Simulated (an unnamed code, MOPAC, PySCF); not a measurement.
Pair of molecules: H2O (SMILES O) (first 3 atoms) with CH4 (SMILES C); geometry from B3LYP-D3(BJ)/def2-TZVP.
(charge 0, multiplicity 1):
```xyz
8

O     -0.118     0.476    -0.550
H      0.712     0.025    -0.363
H     -0.444     0.759     0.311
C     -0.012    -0.113     2.890
H      0.997     0.201     2.621
H     -0.675     0.752     2.890
H     -0.372    -0.854     2.178
H      0.003    -0.549     3.888
```

Counterpoise-corrected where a basis set is named; no monomer relaxation. Rows marked so take none.

Frozen-core correlation. CBS: X⁻³ extrapolation of the correlation energy, Hartree–Fock from the larger set. Rows in 3-21G, 6-311+G**, 6-31G*, STO-3G carry no dispersion term and start afresh at each structure (6-31G* with six Cartesian d functions). The state that AM1, PM6, PM7 reach isn't checked; PM7 holds dispersion and hydrogen-bond terms.

The values were computed with the unnamed code with Gaussian orbitals; MOPAC for AM1, PM6, PM7 (differences of heats of formation); PySCF for 3-21G rows, 6-311+G** rows, 6-31G* rows, STO-3G rows, the dispersion terms. Values without a source in brackets are computed.

Other levels give for the interaction energy: PBE/def2-TZVPPD -0.43; B3LYP/def2-TZVPPD 0.12; B3LYP-D3(BJ)/def2-TZVPPD -0.75; wB97M-V/def2-TZVPPD -0.68; MP2/CBS(aug-cc-pVTZ, aug-cc-pVQZ) + ΔCCSD(T)/aug-cc-pVTZ -0.76 kcal/mol.

Common cheap choices:

```
level                              interaction energy (kcal/mol)  less -0.76 (MP2/CBS(aug-cc-pVTZ, aug-cc-pVQZ) + ΔCCSD(T)/aug-cc-pVTZ)
---------------------------------  -----------------------------  ---------------------------------------------------------------------
AM1                                                        -0.64                                                                   0.12
PM6                                                        -0.66                                                                   0.10
PM7                                                        -0.62                                                                   0.14
HF/STO-3G (no counterpoise)                                 0.30                                                                   1.06
HF/6-31G* (no counterpoise)                                -0.24                                                                   0.52
B3LYP/3-21G (no counterpoise)                              -1.45                                                                  -0.69
B3LYP/6-31G*                                                0.03                                                                   0.79
B3LYP/6-311+G** (no counterpoise)                          -0.10                                                                   0.66
```
